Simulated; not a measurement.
# Nudged elastic band run: FH6NSi

Input file:

```yaml
crystal:
  periodic: [false, false, false]
  atoms:
    - { symbol: Si, position_ang: [-0.11237, 0.221393, 0.099772] }
    - { symbol: "N", position_ang: [0.078038, -0.098911, 1.829364] }
    - { symbol: H, position_ang: [-0.782996, -0.252902, 2.350967] }
    - { symbol: H, position_ang: [0.648201, 0.572678, 2.340202] }
    - { symbol: H, position_ang: [1.254637, 0.344058, -0.472294] }
    - { symbol: H, position_ang: [-0.868045, 1.483432, -0.181501] }
    - { symbol: H, position_ang: [-0.862459, -0.923996, -0.480168] }
    - { symbol: F, position_ang: [1.375911, -2.308784, 1.268393] }
    - { symbol: H, position_ang: [0.930084, -1.557168, 1.644566] }
basis:
  gaussian: { orbitals: def2-SVP }
hamiltonian:
  xc: pbe0
  dispersion: d4
neb:
  order_check: false
  images: 7
  f_tol: 0.05
  max_iterations: 60
  optimiser: fire
  climbing: true
  final_atoms:
    - { symbol: Si, position_ang: [0.36540846, -0.15566198, -0.31807373] }
    - { symbol: "N", position_ang: [-0.10999433, -0.34363552, 2.29640399] }
    - { symbol: H, position_ang: [-1.00692434, -0.70826104, 2.61338227] }
    - { symbol: H, position_ang: [0.0942909, 0.47790974, 2.86361711] }
    - { symbol: H, position_ang: [0.73613562, -0.13051449, -1.77419786] }
    - { symbol: H, position_ang: [0.4427192, 1.25602535, 0.14413732] }
    - { symbol: H, position_ang: [-0.99254174, -0.75989197, -0.2563895] }
    - { symbol: F, position_ang: [1.53468509, -1.1139378, 0.31071173] }
    - { symbol: H, position_ang: [0.59722213, -1.04223229, 2.51970967] }
  initial_path:
    images:
      - { positions_ang: [[-0.11237, 0.221393, 0.099772], [0.078038, -0.098911, 1.829364], [-0.782996, -0.252902, 2.350967], [0.648201, 0.572678, 2.340202], [1.254637, 0.344058, -0.472294], [-0.868045, 1.483432, -0.181501], [-0.862459, -0.923996, -0.480168], [1.375911, -2.308784, 1.268393], [0.930084, -1.557168, 1.644566]] }
      - { positions_ang: [[-0.08754152, 0.17194788, 0.07735694], [0.06136028, -0.0830988, 1.91681425], [-0.80152603, -0.27210191, 2.44100612], [0.70907101, 0.48686418, 2.43183751], [1.28051149, 0.27055412, -0.47696857], [-0.83032441, 1.41788064, -0.24504014], [-0.82062681, -0.98314091, -0.48537447], [1.28038015, -2.1017429, 1.08978143], [0.86969684, -1.4273623, 1.64988792]] }
      - { positions_ang: [[-0.06271304, 0.12250276, 0.05494188], [0.04468256, -0.06728661, 2.0042645], [-0.82005606, -0.29130182, 2.53104525], [0.76994102, 0.40105036, 2.52347302], [1.30638598, 0.19705024, -0.48164315], [-0.79260382, 1.35232927, -0.30857928], [-0.77879462, -1.04228581, -0.49058093], [1.1848493, -1.89470181, 0.91116986], [0.80930969, -1.2975566, 1.65520985]] }
      - { positions_ang: [[-0.03788456, 0.07305765, 0.03252682], [0.02800483, -0.05147441, 2.09171475], [-0.8385861, -0.31050173, 2.62108437], [0.83081103, 0.31523654, 2.61510853], [1.33226047, 0.12354637, -0.48631772], [-0.75488323, 1.28677791, -0.37211841], [-0.73696243, -1.10143072, -0.4957874], [1.08931845, -1.68766071, 0.73255829], [0.74892253, -1.16775089, 1.66053177]] }
      - { positions_ang: [[-0.01305607, 0.02361253, 0.01011176], [0.01132711, -0.03566222, 2.179165], [-0.85711613, -0.32970165, 2.7111235], [0.89168103, 0.22942272, 2.70674404], [1.35813496, 0.05004249, -0.49099229], [-0.71716265, 1.22122655, -0.43565755], [-0.69513023, -1.16057562, -0.50099386], [0.9937876, -1.48061961, 0.55394671], [0.68853537, -1.03794519, 1.66585369]] }
      - { positions_ang: [[0.08156006, -0.0212061, -0.07193461], [-0.01900325, -0.11265554, 2.20847475], [-0.89456818, -0.4243415, 2.68668819], [0.6923335, 0.29154448, 2.74596231], [1.20263513, 0.00490324, -0.81179369], [-0.42719218, 1.22992625, -0.29070883], [-0.76948311, -1.06040471, -0.43984277], [1.12901197, -1.38894916, 0.49313797], [0.66570706, -1.03901697, 1.87931769]] }
      - { positions_ang: [[0.17617619, -0.06602472, -0.15398098], [-0.04933361, -0.18964887, 2.2377845], [-0.93202023, -0.51898135, 2.66225289], [0.49298597, 0.35366623, 2.78518058], [1.04713529, -0.040236, -1.13259508], [-0.13722172, 1.23862595, -0.14576011], [-0.84383599, -0.96023379, -0.37869168], [1.26423634, -1.29727871, 0.43232922], [0.64287875, -1.04008874, 2.09278168]] }
      - { positions_ang: [[0.27079233, -0.11084335, -0.23602736], [-0.07966397, -0.26664219, 2.26709424], [-0.96947229, -0.61362119, 2.63781758], [0.29363844, 0.41578798, 2.82439884], [0.89163546, -0.08537525, -1.45339647], [0.15274874, 1.24732565, -0.0008114], [-0.91818886, -0.86006288, -0.31754059], [1.39946072, -1.20560825, 0.37152047], [0.62005044, -1.04116052, 2.30624568]] }
      - { positions_ang: [[0.36540846, -0.15566198, -0.31807373], [-0.10999433, -0.34363552, 2.29640399], [-1.00692434, -0.70826104, 2.61338227], [0.0942909, 0.47790974, 2.86361711], [0.73613562, -0.13051449, -1.77419786], [0.4427192, 1.25602535, 0.14413732], [-0.99254174, -0.75989197, -0.2563895], [1.53468509, -1.1139378, 0.31071173], [0.59722213, -1.04223229, 2.51970967]] }
```

Command:

```bash
$ dft run input.yaml --threads 1 --pin off --max-ram 2048MiB --backend cpu --events-out ev --progress --plain --runs-dir out
```

Output, in part (warnings, iteration lines, the closing report on the highest movable image, with atoms numbered from 0):

```
NEB end point (image 0): max|allowed force component| = 1.818e-2 eV/Å (the criterion of neb.relax_end_points is 1.000e-2)
NEB end point (image 8): max|allowed force component| = 9.046e-3 eV/Å (the criterion of neb.relax_end_points is 1.000e-2)
NEB iter   1: max|band force component| = 4.792e0 eV/Å  barrier→ = 2.4424 eV  barrier← = 2.9812 eV  Δτ_max = 0.0849 Å  (209 SCF iters)
NEB iter   2: max|band force component| = 2.123e0 eV/Å  barrier→ = 1.9526 eV  barrier← = 2.4914 eV  Δτ_max = 0.0434 Å  (188 SCF iters)
NEB iter   3: max|band force component| = 1.323e0 eV/Å  barrier→ = 1.6563 eV  barrier← = 2.1951 eV  Δτ_max = 0.0556 Å  (186 SCF iters)
NEB iter   4: max|band force component| = 2.557e0 eV/Å  barrier→ = 1.2878 eV  barrier← = 1.8266 eV  Δτ_max = 0.0507 Å  (184 SCF iters)
NEB iter   5: max|band force component| = 1.763e0 eV/Å  barrier→ = 1.1891 eV  barrier← = 1.7279 eV  Δτ_max = 0.0081 Å  (184 SCF iters)
NEB iter   6: max|band force component| = 1.173e0 eV/Å  barrier→ = 1.1685 eV  barrier← = 1.7073 eV  Δτ_max = 0.0135 Å  (152 SCF iters)
NEB iter   7: max|band force component| = 8.989e-1 eV/Å  barrier→ = 1.1284 eV  barrier← = 1.6672 eV  Δτ_max = 0.0132 Å  (168 SCF iters)
NEB iter   8: max|band force component| = 9.082e-1 eV/Å  barrier→ = 1.0712 eV  barrier← = 1.6100 eV  Δτ_max = 0.0041 Å  (175 SCF iters)
NEB iter   9: max|band force component| = 8.518e-1 eV/Å  barrier→ = 1.0547 eV  barrier← = 1.5935 eV  Δτ_max = 0.0074 Å  (145 SCF iters)
NEB iter  10: max|band force component| = 8.374e-1 eV/Å  barrier→ = 1.0226 eV  barrier← = 1.5614 eV  Δτ_max = 0.0110 Å  (154 SCF iters)
NEB iter  11: max|band force component| = 8.164e-1 eV/Å  barrier→ = 0.9765 eV  barrier← = 1.5153 eV  Δτ_max = 0.0143 Å  (160 SCF iters)
NEB iter  12: max|band force component| = 7.896e-1 eV/Å  barrier→ = 0.9195 eV  barrier← = 1.4583 eV  Δτ_max = 0.0171 Å  (155 SCF iters)
NEB iter  13: max|band force component| = 7.587e-1 eV/Å  barrier→ = 0.8549 eV  barrier← = 1.3937 eV  Δτ_max = 0.0198 Å  (169 SCF iters)
NEB iter  14: max|band force component| = 7.244e-1 eV/Å  barrier→ = 0.7983 eV  barrier← = 1.3371 eV  Δτ_max = 0.0256 Å  (171 SCF iters)
NEB iter  15: max|band force component| = 6.751e-1 eV/Å  barrier→ = 0.7694 eV  barrier← = 1.3082 eV  Δτ_max = 0.0323 Å  (174 SCF iters)
NEB iter  16: max|band force component| = 6.079e-1 eV/Å  barrier→ = 0.7392 eV  barrier← = 1.2780 eV  Δτ_max = 0.0397 Å  (172 SCF iters)
NEB iter  17: max|band force component| = 5.239e-1 eV/Å  barrier→ = 0.7094 eV  barrier← = 1.2482 eV  Δτ_max = 0.0481 Å  (183 SCF iters)
NEB iter  18: max|band force component| = 4.962e-1 eV/Å  barrier→ = 0.6811 eV  barrier← = 1.2199 eV  CI = image 3  Δτ_max = 0.0556 Å  (184 SCF iters)
NEB iter  19: max|band force component| = 4.616e-1 eV/Å  barrier→ = 0.6557 eV  barrier← = 1.1945 eV  CI = image 3  Δτ_max = 0.0625 Å  (185 SCF iters)
NEB iter  20: max|band force component| = 7.040e-1 eV/Å  barrier→ = 0.6313 eV  barrier← = 1.1701 eV  CI = image 3  Δτ_max = 0.0670 Å  (186 SCF iters)
NEB iter  21: max|band force component| = 3.575e-1 eV/Å  barrier→ = 0.6083 eV  barrier← = 1.1471 eV  CI = image 3  Δτ_max = 0.0719 Å  (186 SCF iters)
NEB iter  22: max|band force component| = 3.236e-1 eV/Å  barrier→ = 0.5888 eV  barrier← = 1.1276 eV  CI = image 3  Δτ_max = 0.0070 Å  (182 SCF iters)
NEB iter  23: max|band force component| = 3.092e-1 eV/Å  barrier→ = 0.5872 eV  barrier← = 1.1260 eV  CI = image 3  Δτ_max = 0.0131 Å  (154 SCF iters)
NEB iter  24: max|band force component| = 3.164e-1 eV/Å  barrier→ = 0.5856 eV  barrier← = 1.1244 eV  CI = image 3  Δτ_max = 0.0175 Å  (156 SCF iters)
NEB iter  25: max|band force component| = 2.730e-1 eV/Å  barrier→ = 0.5856 eV  barrier← = 1.1244 eV  CI = image 3  Δτ_max = 0.0214 Å  (177 SCF iters)
NEB iter  26: max|band force component| = 2.150e-1 eV/Å  barrier→ = 0.5871 eV  barrier← = 1.1259 eV  CI = image 3  Δτ_max = 0.0038 Å  (178 SCF iters)
NEB iter  27: max|band force component| = 2.095e-1 eV/Å  barrier→ = 0.5867 eV  barrier← = 1.1255 eV  CI = image 3  Δτ_max = 0.0075 Å  (143 SCF iters)
NEB iter  28: max|band force component| = 2.011e-1 eV/Å  barrier→ = 0.5863 eV  barrier← = 1.1251 eV  CI = image 3  Δτ_max = 0.0111 Å  (150 SCF iters)
NEB iter  29: max|band force component| = 1.867e-1 eV/Å  barrier→ = 0.5858 eV  barrier← = 1.1246 eV  CI = image 3  Δτ_max = 0.0147 Å  (151 SCF iters)
NEB iter  30: max|band force component| = 1.581e-1 eV/Å  barrier→ = 0.5852 eV  barrier← = 1.1240 eV  CI = image 3  Δτ_max = 0.0029 Å  (162 SCF iters)
NEB iter  31: max|band force component| = 1.562e-1 eV/Å  barrier→ = 0.5849 eV  barrier← = 1.1237 eV  CI = image 3  Δτ_max = 0.0058 Å  (127 SCF iters)
NEB iter  32: max|band force component| = 1.510e-1 eV/Å  barrier→ = 0.5844 eV  barrier← = 1.1232 eV  CI = image 3  Δτ_max = 0.0086 Å  (138 SCF iters)
NEB iter  33: max|band force component| = 1.394e-1 eV/Å  barrier→ = 0.5839 eV  barrier← = 1.1227 eV  CI = image 3  Δτ_max = 0.0112 Å  (146 SCF iters)
NEB iter  34: max|band force component| = 1.241e-1 eV/Å  barrier→ = 0.5833 eV  barrier← = 1.1221 eV  CI = image 3  Δτ_max = 0.0132 Å  (142 SCF iters)
NEB iter  35: max|band force component| = 1.119e-1 eV/Å  barrier→ = 0.5826 eV  barrier← = 1.1214 eV  CI = image 3  Δτ_max = 0.0148 Å  (151 SCF iters)
NEB iter  36: max|band force component| = 9.984e-2 eV/Å  barrier→ = 0.5818 eV  barrier← = 1.1206 eV  CI = image 3  Δτ_max = 0.0180 Å  (152 SCF iters)
NEB iter  37: max|band force component| = 7.732e-2 eV/Å  barrier→ = 0.5810 eV  barrier← = 1.1198 eV  CI = image 3  Δτ_max = 0.0213 Å  (159 SCF iters)
NEB iter  38: max|band force component| = 7.590e-2 eV/Å  barrier→ = 0.5803 eV  barrier← = 1.1191 eV  CI = image 3  Δτ_max = 0.0247 Å  (165 SCF iters)
NEB iter  39: max|band force component| = 7.797e-2 eV/Å  barrier→ = 0.5797 eV  barrier← = 1.1185 eV  CI = image 3  Δτ_max = 0.0295 Å  (164 SCF iters)
NEB iter  40: max|band force component| = 2.794e-1 eV/Å  barrier→ = 0.5795 eV  barrier← = 1.1183 eV  CI = image 3  Δτ_max = 0.0108 Å  (178 SCF iters)
NEB iter  41: max|band force component| = 7.070e-1 eV/Å  barrier→ = 0.5808 eV  barrier← = 1.1196 eV  CI = image 3  Δτ_max = 0.0068 Å  (169 SCF iters)
NEB iter  42: max|band force component| = 8.066e-2 eV/Å  barrier→ = 0.5791 eV  barrier← = 1.1179 eV  CI = image 3  Δτ_max = 0.0067 Å  (152 SCF iters)
NEB iter  43: max|band force component| = 6.624e-1 eV/Å  barrier→ = 0.5800 eV  barrier← = 1.1188 eV  CI = image 3  Δτ_max = 0.0016 Å  (152 SCF iters)
NEB iter  44: max|band force component| = 5.058e-1 eV/Å  barrier→ = 0.5797 eV  barrier← = 1.1185 eV  CI = image 3  Δτ_max = 0.0028 Å  (129 SCF iters)
NEB iter  45: max|band force component| = 2.336e-1 eV/Å  barrier→ = 0.5792 eV  barrier← = 1.1180 eV  CI = image 3  Δτ_max = 0.0033 Å  (131 SCF iters)
NEB iter  46: max|band force component| = 8.396e-2 eV/Å  barrier→ = 0.5790 eV  barrier← = 1.1178 eV  CI = image 3  Δτ_max = 0.0001 Å  (133 SCF iters)
NEB iter  47: max|band force component| = 7.817e-2 eV/Å  barrier→ = 0.5790 eV  barrier← = 1.1178 eV  CI = image 3  Δτ_max = 0.0001 Å  (107 SCF iters)
NEB iter  48: max|band force component| = 6.941e-2 eV/Å  barrier→ = 0.5790 eV  barrier← = 1.1178 eV  CI = image 3  Δτ_max = 0.0001 Å  (109 SCF iters)
NEB iter  49: max|band force component| = 6.022e-2 eV/Å  barrier→ = 0.5790 eV  barrier← = 1.1178 eV  CI = image 3  Δτ_max = 0.0002 Å  (112 SCF iters)
NEB iter  50: max|band force component| = 4.897e-2 eV/Å  barrier→ = 0.5790 eV  barrier← = 1.1178 eV  CI = image 3  Δτ_max = 0.0000 Å  (282 SCF iters)
Total energy: -12168.83618995 eV, -447.1964816473 hartree
Atom 0 at     0.077566    -0.090444     0.108408 Å, force     0.000183    -0.003909    -0.001376 eV/Å
Atom 1 at     0.116259    -0.182447     1.986746 Å, force     0.009137     0.004071     0.000244 eV/Å
Atom 2 at    -0.798201    -0.231957     2.434109 Å, force     0.004608    -0.017326     0.002607 eV/Å
Atom 3 at     0.660715     0.551635     2.438194 Å, force    -0.007433     0.007061    -0.006716 eV/Å
Atom 4 at     1.376432     0.269698    -0.517697 Å, force     0.005042     0.002643     0.012833 eV/Å
Atom 5 at    -0.698711     1.210300    -0.015855 Å, force     0.003977    -0.000831    -0.007138 eV/Å
Atom 6 at    -0.856178    -1.062518    -0.517497 Å, force    -0.006717     0.001840     0.002562 eV/Å
Atom 7 at     1.087653    -1.788197     0.740533 Å, force    -0.011735    -0.004763    -0.008332 eV/Å
Atom 8 at     0.695467    -1.196270     1.742360 Å, force     0.002937     0.011215     0.005316 eV/Å
Dipole moment:    -0.237370     0.400912     0.635731 e Å
```

It converged. Another band between the same ends (7 images) ends at a top of the same energy, where a vibrational analysis finds 1 clearly imaginary mode. The orbitals stay closed-shell, which can raise the energy where a bond breaks towards radicals; this wasn't checked here.

Final band (atoms are numbered from 1 in the order of the input):

```csv
image,path coordinate (Å),energy (kJ/mol),Si1–N2 (Å),F8–H9 (Å),Si1–F8 (Å)
0,0.00,0.0,1.77,0.95,3.16
1,0.39,3.9,1.78,0.96,2.81
2,0.78,26.8,1.82,1.01,2.41
3,1.18,55.9,1.88,1.23,2.07
4,1.81,11.6,2.01,1.83,1.74
5,2.44,-5.1,2.13,2.15,1.69
6,3.08,-29.4,2.32,2.30,1.66
7,3.73,-49.5,2.53,2.35,1.64
8,4.38,-52.0,2.66,2.40,1.64
```

Time of the run: 11 min on 1 thread of Arm Neoverse V2, on a shared host, peak memory 0.13 GiB.
